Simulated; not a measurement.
The gradient vanishes at this geometry of SiH3 (point group D3h).

```xyz
4

Si     0.0000     0.0000     0.0000
H      1.4626     0.0000     0.0000
H     -0.7313     1.2667     0.0000
H     -0.7313    -1.2667     0.0000
```
Charge 0, spin multiplicity 2.

Is this stationary point a minimum or a saddle point for frozen-core MP2/def2-TZVP, unrestricted as run? Give the evidence from the Hessian.

First-order saddle, 785i cm⁻¹. Modes (cm⁻¹): 785i, 946, 946, 2349, 2397, 2397. The lowest imaginary mode moves mainly H2, H3, H4. Stepping along it and relaxing lowers the energy by 5.81 kcal/mol: the bonds are kept, in a shape that is pyramidal, angles summing to 334° (that point against this one: sorted bond angles differing by up to 9°), and the point group is then C3v (minimum). At the final point <S²> of the reference = 0.75.
